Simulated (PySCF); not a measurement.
PySCF was given this input:
```python
from pyscf import gto, scf, mp

mol = gto.M(
    atom='''
P     0.004594    0.114263    0.002712
H    -1.029186   -0.817904    0.018903
H     0.960271   -0.896034   -0.059580
''',
    basis='def2-svp',
    charge=2,
    spin=1,
    verbose=4,
)

mf = scf.UHF(mol)
mf.kernel()

pt = mp.MP2(mf)
pt.kernel()
print('E(MP2) = %.10f' % pt.e_tot)
```

Problem. Predict the number of basis functions from MP2/def2-SVP run with PySCF.

Solution. 28

Problem. What SCF-reference Mulliken (on the basis functions themselves) charges in atom order does MP2/def2-SVP give?

Solution. P1 1.42, H2 0.29, H3 0.29

Problem. What SCF-reference HOMO energy does MP2/def2-SVP give?

Solution. -31.25 eV

These values belong to the state on which the SCF converged, which isn't shown to be the lowest.
